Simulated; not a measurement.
The first iterations of a band of H$_{4}$Si (5 atoms, charge 0, multiplicity 1).

Theory: RKS revPBE-D4/def2-SVP.

```
movable images  : 5
climbing image  : yes
spring          : 5.0 eV/Å²
optimiser       : quadratic models (default)
start path      : through a guess of the saddle point
force threshold : 0.03 eV/Å
iteration limit : 60
end points      : relaxed
```

Initial state:

```xyz
5
Properties=species:S:1:pos:R:3
Si 0.241 0.000 0.171
H 0.241 0.000 1.674
H 1.659 0.000 -0.330
H -0.468 1.228 -0.331
H -0.468 -1.228 -0.331
```

Final state:

```xyz
5
Properties=species:S:1:pos:R:3
Si 0.241 0.000 -0.705
H 0.696 0.000 1.078
H 1.401 0.000 0.589
H -0.565 1.135 -0.054
H -0.565 -1.135 -0.054
```

| iteration | highest image above the first end (eV) | largest band force component (eV/Å) |
| --- | --- | --- |
| 1 | 3.306 | 3.571 |
| 2 | 2.465 | 2.458 |

Problem. Does the band converge within its limit, and where does its top end?

Solution. The forces met the threshold. It ended after 8 iterations with the highest image 2.269 eV above the first end. A vibrational analysis at the climbing image gives one clearly imaginary mode, 999i cm⁻¹: a first-order saddle point.

Time of the run: 24 s on 1 thread of Intel(R) Xeon(R) Platinum 8259CL CPU @ 2.50GHz (Skylake/Cascade Lake) (shared host), peak memory 0.1 GiB.
